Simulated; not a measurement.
Results of PBE-D4 (PAW) for Zn3P2 (P4₂/nmc, No. 137).

Settings: plane-wave cutoff 500 eV, scalar-relativistic PAW data made under PBE.

Computed at the level's own relaxed cell.

Task: Estimate the volume per atom, lattice parameter a and lattice parameter c that the calculation returns.

Result: 
volume per atom: 18.07 Å³/atom
lattice parameter a: 8.003 Å
lattice parameter c: 11.284 Å

Note: the relaxation could not lower the start's symmetry, so the cell can be a saddle point above a distorted one.

The computed numbers hold no vibrational or temperature effects.

Cost on a shared machine: roughly 40 core-minutes.
